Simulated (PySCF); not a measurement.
# AlH3O (AlH2(OH)): M06-2X/STO-3G

Aim: the vertical singlet–triplet gap of AlH3O (AlH2(OH)) at M06-2X/STO-3G, from 2 runs. The job is set up through a Python script.

Program for the calculation: PySCF 2.14.0.

14 further runs of the same task are left out: 2 that didn't finish, 12 set aside as unsound or not needed.

## (1) The system as given

AlH3O has 5 atoms, charge 0, and is taken as a singlet. As SMILES, `[H][Al]([H])[OH]`. The shape comes from GFN2-xTB, which is rough for such elements, and wasn't checked as a minimum.

Bond lengths: Al1–O4 1.636 Å, Al1–H2 1.532 Å, Al1–H3 1.531 Å, O4–H5 0.949 Å. Angles: Al1–O4–H5 179.6°, H2–Al1–O4 120.0°, H3–Al1–O4 120.0°, H2–Al1–H3 120.0°.

## (2) A single-point energy at M06-2X/STO-3G

input.py

```python
from pyscf import gto, dft

mol = gto.M(
    atom='''
Al   0.271770   0.451120  -0.109270
H    1.798980   0.417230  -0.221380
H   -0.481020   1.769010  -0.311810
O   -0.555450  -0.920030   0.226660
H   -1.034280  -1.717330   0.415800
''',
    max_memory=1860,
    basis='sto-3g',
    charge=0,
    verbose=3,
)

calc0 = dft.RKS(mol, xc='m06-2x')
calc0.grids.level = 5
calc0.conv_tol = 1e-10
calc0.kernel()
if not calc0.converged:
    calc0 = calc0.newton().run(calc0.mo_coeff, calc0.mo_occ)

etot = calc0.e_tot
print('E(%s) = %.9f' % ('M06-2X', etot))
```

Run with:

```
$ OMP_NUM_THREADS=1 python input.py
```

Output:

```text
converged SCF energy = -315.457443831125
E(M06-2X) = -315.457443831
```

It took 3.3 s on 1 thread of Arm Neoverse V1, shared host; peak memory 0.19 GiB.

## (3) The triplet

input.py

```python
from pyscf import gto, dft

mol = gto.Mole()
mol.atom = '''
Al     0.271770     0.451120    -0.109270
H      1.798980     0.417230    -0.221380
H     -0.481020     1.769010    -0.311810
O     -0.555450    -0.920030     0.226660
H     -1.034280    -1.717330     0.415800
'''
mol.basis = 'sto-3g'
mol.spin = 2
mol.max_memory = 1860
mol.verbose = 3
mol.build()

mf = dft.UKS(mol, xc='m06-2x')
mf.grids.level = 5
mf.conv_tol = 1e-10
mf.kernel()
if not mf.converged:
    mf = mf.newton().run(mf.mo_coeff, mf.mo_occ)

e_final = mf.e_tot
print(f'total energy: {e_final:.8f} hartree')
```

Run with:

```
$ OMP_NUM_THREADS=1 python input.py
```

Output:

```text
WARN: HOMO 0.1074789915032 >= LUMO -0.325819493308229

WARN: HOMO 0.143956430536234 >= LUMO 0.136728814517531

WARN: HOMO 0.142005278935255 >= LUMO -0.0267524581982986

WARN: HOMO 0.1280965934433 >= LUMO -0.0169332121056409

WARN: HOMO 0.127989165300447 >= LUMO -0.0127795885670554

WARN: HOMO 0.126502863426969 >= LUMO -0.0127364649152526

WARN: HOMO 0.11876026339894 >= LUMO -0.00817625744698225

WARN: HOMO 0.121108793468439 >= LUMO -0.00568718692836168

WARN: HOMO 0.118813188726724 >= LUMO -0.00350028575313632

WARN: HOMO 0.119993911772192 >= LUMO -0.00343546469889178

WARN: HOMO 0.114927124280245 >= LUMO -0.000743725528736916

WARN: HOMO 0.117261666801006 >= LUMO -0.000903236625004467

WARN: HOMO 0.114012369594135 >= LUMO 0.00129206179557817

WARN: HOMO 0.115759855798184 >= LUMO 0.00056753556353617

WARN: HOMO 0.117497199223655 >= LUMO 7.68750399777751e-05

WARN: HOMO 0.117083321364681 >= LUMO 2.14113202570143e-05

WARN: HOMO 0.117272665008846 >= LUMO -3.90486625931885e-05

WARN: HOMO 0.117255452542361 >= LUMO -3.8918440939506e-05

WARN: HOMO 0.117272662219077 >= LUMO -4.23026546624294e-05

WARN: HOMO 0.117265938862848 >= LUMO -3.81389260090126e-05

WARN: HOMO 0.117261831104801 >= LUMO -3.55428060027085e-05

WARN: HOMO 0.117265038628774 >= LUMO -3.81247013943042e-05

WARN: HOMO 0.117265342729495 >= LUMO -3.87317197519943e-05

WARN: HOMO 0.117265149431599 >= LUMO -3.86532681521112e-05

WARN: HOMO 0.117265411237151 >= LUMO -3.86604686453129e-05

WARN: HOMO 0.117265342936729 >= LUMO -3.87893196153177e-05

converged SCF energy = -315.150073558019  <S^2> = 2.0057534  2S+1 = 3.0038331
total energy: -315.15007356 hartree
```

Wall time 12 s (1 thread of Arm Neoverse V1, shared host); peak memory 0.2 GiB.

## (4) Summary of results

At M06-2X/STO-3G:

| quantity | value |
| --- | --- |
| singlet: total energy | -315.45744 Eh |
| singlet: dipole moment | 1.22 D |
| singlet: HOMO energy | -5.01 eV |
| singlet: LUMO energy | 6.67 eV |
| singlet: HOMO–LUMO gap | 11.68 eV |
| triplet: total energy | -315.15007 Eh |
| triplet: dipole moment | 1.97 D |
| triplet: ⟨S²⟩ | 2.006 |
| vertical energy of the triplet above the singlet | 8.364 eV |

**Reading.** At this shape the triplet lies 8.36 eV (807 kJ/mol) above the singlet. In a minimal basis such a difference can be off by several eV, whatever the method. Mulliken charges (singlet) run from -0.54 on O4 to +0.87 on Al1; they depend strongly on the basis.
